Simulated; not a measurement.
## How far each method lies from UCCSDT(Q) for H$_{2}$B–PH⁺, triplet

Geometry: that of the H2B–PH, doublet, kept fixed. The singlet lies 0.6 eV lower here.

```yaml
atoms:
  - { symbol: B, position_ang: [0.0288, 0.0502, 1.3153] }
  - { symbol: P, position_ang: [-0.0263, -0.0626, -0.5578] }
  - { symbol: H, position_ang: [-0.3421, 1.0499, 1.8592] }
  - { symbol: H, position_ang: [0.3292, -0.8995, 1.9766] }
  - { symbol: H, position_ang: [0.5114, 1.2339, -0.8022] }
```

Basis cc-pVDZ. Only valence electrons are correlated (noble-gas cores frozen), which leaves 10 electrons in 41 orbitals. R marks a restricted (for open shells ROHF) determinant, U an unrestricted one.

Full CI isn't at hand for all of this; UCCSDT(Q) serves as the reference, and is uncertain by about the last step of the cluster series. The frozen core follows each run's orbitals, which can shift R against U totals by a few meV.

For open shells CISD is restricted-active-space CI with the open shells as a complete middle space.

The UHF ⟨S²⟩ is 2.014. The T1 diagnostic (RCCSD) is 0.0321 and the largest doubles amplitude (RCCSD) is 0.033. The T1 diagnostic (UCCSD) is 0.0241.

```json
{"level": "UHF", "E − E(RHF) (eV)": "-0.1051"}
{"level": "RMP2", "E − E(RHF) (eV)": "-4.3250"}
{"level": "UMP2", "E − E(RHF) (eV)": "-4.3325"}
{"level": "RCCSD", "E − E(RHF) (eV)": "-5.3821"}
{"level": "UCCSD", "E − E(RHF) (eV)": "-5.3851"}
{"level": "RCCSD(T)", "E − E(RHF) (eV)": "-5.5260"}
{"level": "UCCSD(T)", "E − E(RHF) (eV)": "-5.5265"}
```

Task: Estimate how far UCCSDT(Q) in cc-pVDZ lies from RCCSD(T). The table doesn't fix it; the size of (T) and the diagnostics are the guide.

Result: UCCSDT(Q) in cc-pVDZ lies 4.0 kJ/mol below RCCSD(T), which is 29 % of the (T) step (-13.9 kJ/mol). T1 is raised, and the rest is a large part of (T).

The other levels:

| level | E − E(UCCSDT(Q)) (kJ/mol) | share of correlation (%) | wall time |
| --- | --- | --- | --- |
| CISD | 52.0 | 90.33 | 1.3 s |
| BCCD(T) | 3.8 | 99.28 | 1.2 s |
| RCCSDT | 0.6 | 99.88 | – |
| UCCSDT | 0.6 | 99.89 | – |
| RCCSDT(Q) | 0.1 | 99.99 | 27 s |

The correlation energy at UCCSDT(Q), counted from RHF, is -5.567 eV. That run took 27 s on 1 thread of Intel Xeon Platinum 8488C, shared host.

Times hold each run's SCF and search for its determinant on a shared host, so for small cases they say little of a method's own cost; they ran on 1 thread of Intel Xeon Platinum 8488C.
